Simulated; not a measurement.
Input: A basis named .json is the Basis Set Exchange file of that set.

Input:
```yaml
crystal:
  periodic: [false, false, false]
  atoms:
    - {symbol: C, position_ang: [0.05391172, 0.80080368, -0.10182354]}
    - {symbol: N, position_ang: [-0.07202677, -0.70518643, -0.08531619]}
    - {symbol: H, position_ang: [0.20860883, -1.14742715, 0.80112789]}
    - {symbol: H, position_ang: [-1.05121284, -0.94323814, -0.19400284]}
    - {symbol: H, position_ang: [-0.09433519, 1.20392142, 0.92877463]}
    - {symbol: H, position_ang: [1.11765621, 1.01822688, -0.32774514]}
basis:
  gaussian:
    orbitals: def2-TZVPP
    fitting: {mean_field: def2-universal-jkfit, correlation: def2-TZVPP-RIFIT.json}
total_charge: -1
magnetization: {spin_polarized: false}
correlation: {method: mp2, electrons: outside_noble_gas}
```

Question: Which total energy does the run end on?

Answer: -94.97026 Eh (RI-MP2/def2-TZVPP). The basis has 118 functions.
